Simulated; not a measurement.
Program: an electronic-structure code.

Input:

```yaml
crystal:
  periodic: [false, false, false]
  atoms:
    - { symbol: B, position_ang: [0.0, 0.0, 0.0] }
    - { symbol: Cl, position_ang: [0.0, 0.0, 2.21] }
    - { symbol: H, position_ang: [1.0305, 0.0, -0.595] }
    - { symbol: H, position_ang: [-1.0305, 0.0, -0.595] }
    - { symbol: S, position_ang: [0.0915, -2.0763, 0.6906] }
    - { symbol: H, position_ang: [-0.666, -2.8867, -0.1635] }
    - { symbol: H, position_ang: [0.0567, -1.2859, 1.8263] }
basis:
  gaussian: { orbitals: "6-31G*" }
hamiltonian:
  xc: pbe
  dispersion: d4
neb:
  order_check: false
  images: 7
  f_tol: 0.05
  max_iterations: 60
  final_atoms:
    - { symbol: B, position_ang: [0.0, 0.0, 0.0] }
    - { symbol: Cl, position_ang: [0.0, 0.0, 2.21] }
    - { symbol: H, position_ang: [1.0305, 0.0, -0.595] }
    - { symbol: H, position_ang: [-1.0305, 0.0, -0.595] }
    - { symbol: S, position_ang: [0.0915, -2.0763, 0.6906] }
    - { symbol: H, position_ang: [-0.666, -2.8867, -0.1635] }
    - { symbol: H, position_ang: [0.0567, -1.2859, 1.8263] }
  initial_path:
    images:
      - { positions_ang: [[0.0, 0.0, 0.0], [0.0, 0.0, 2.21], [1.0305, 0.0, -0.595], [-1.0305, 0.0, -0.595], [0.0915, -2.0763, 0.6906], [-0.666, -2.8867, -0.1635], [0.0567, -1.2859, 1.8263]] }
      - { positions_ang: [[0.0, 0.0, 0.0], [0.0, 0.0, 2.21], [1.0305, 0.0, -0.595], [-1.0305, 0.0, -0.595], [0.0915, -2.0763, 0.6906], [-0.666, -2.8867, -0.1635], [0.0567, -1.2859, 1.8263]] }
      - { positions_ang: [[0.0, 0.0, 0.0], [0.0, 0.0, 2.21], [1.0305, 0.0, -0.595], [-1.0305, 0.0, -0.595], [0.0915, -2.0763, 0.6906], [-0.666, -2.8867, -0.1635], [0.0567, -1.2859, 1.8263]] }
      - { positions_ang: [[0.0, 0.0, 0.0], [0.0, 0.0, 2.21], [1.0305, 0.0, -0.595], [-1.0305, 0.0, -0.595], [0.0915, -2.0763, 0.6906], [-0.666, -2.8867, -0.1635], [0.0567, -1.2859, 1.8263]] }
      - { positions_ang: [[0.0, 0.0, 0.0], [0.0, 0.0, 2.21], [1.0305, 0.0, -0.595], [-1.0305, 0.0, -0.595], [0.0915, -2.0763, 0.6906], [-0.666, -2.8867, -0.1635], [0.0567, -1.2859, 1.8263]] }
      - { positions_ang: [[0.0, 0.0, 0.0], [0.0, 0.0, 2.21], [1.0305, 0.0, -0.595], [-1.0305, 0.0, -0.595], [0.0915, -2.0763, 0.6906], [-0.666, -2.8867, -0.1635], [0.0567, -1.2859, 1.8263]] }
      - { positions_ang: [[0.0, 0.0, 0.0], [0.0, 0.0, 2.21], [1.0305, 0.0, -0.595], [-1.0305, 0.0, -0.595], [0.0915, -2.0763, 0.6906], [-0.666, -2.8867, -0.1635], [0.0567, -1.2859, 1.8263]] }
      - { positions_ang: [[0.0, 0.0, 0.0], [0.0, 0.0, 2.21], [1.0305, 0.0, -0.595], [-1.0305, 0.0, -0.595], [0.0915, -2.0763, 0.6906], [-0.666, -2.8867, -0.1635], [0.0567, -1.2859, 1.8263]] }
      - { positions_ang: [[0.0, 0.0, 0.0], [0.0, 0.0, 2.21], [1.0305, 0.0, -0.595], [-1.0305, 0.0, -0.595], [0.0915, -2.0763, 0.6906], [-0.666, -2.8867, -0.1635], [0.0567, -1.2859, 1.8263]] }
```

Run as:

```bash
$ dft run input.yaml --threads 1 --pin off --max-ram 2048MiB --backend cpu --events-out ev --progress --plain --runs-dir out
```

Question: What happens?

Answer: The input was rejected before any iteration.

```
Error: invalid value for `neb.final_atoms`: is identical to crystal.atoms — the two endpoints must differ for a path to exist
```
